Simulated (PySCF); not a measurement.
## Highest orbital energy against ionisation energy along the noble gases

Calculated with PySCF 2.14, no spin-orbit coupling. Each cell gives −ε(HOMO) / ΔSCF in eV; NIST values include spin-orbit coupling, (s) semi-empirical, (t) theoretical.

```csv
species,UHF,LDA,PBE,PBE0,r2SCAN,NIST (lowest levels)
"He (aug-cc-pVQZ, non-relativistic)",24.978 / 23.448,15.521 / 24.304,15.762 / 24.468,18.220 / 24.448,16.537 / 24.622,24.587
"Ne (aug-cc-pVQZ, non-relativistic)",23.148 / 19.662,13.560 / 22.190,13.352 / 21.662,16.002 / 21.452,13.988 / 21.484,21.565
"Ar (aug-cc-pV(Q+d)Z, non-relativistic)",16.084 / 14.549,10.407 / 15.992,10.290 / 15.705,11.983 / 15.715,10.731 / 15.754,15.760
"Kr (aug-cc-pVQZ-PP with ECP10MDF, ECP)",14.238 / 13.038,9.365 / 14.284,9.229 / 13.990,10.721 / 14.040,9.640 / 14.122,14.000
"Xe (aug-cc-pVQZ-PP with ECP28MDF, ECP)",12.415 / 11.449,8.373 / 12.610,8.229 / 12.324,9.515 / 12.386,8.582 / 12.421,12.130
"Rn (aug-cc-pVQZ-PP with ECP60MDF, ECP)",11.631 / 10.748,7.914 / 11.918,7.741 / 11.610,8.944 / 11.664,8.075 / 11.665,10.748
```

How far is −ε(HOMO) from ΔSCF on average for each method, and why?

UHF 1.60 eV; LDA -6.03 eV; PBE -5.86 eV; PBE0 -4.05 eV; r2SCAN -5.42 eV. Hartree-Fock orbital energies lack relaxation and so exceed the ΔSCF value; semilocal functionals have convex E(N) from self-interaction, so their HOMO lies far too high; exact exchange moves hybrids part of the way back.
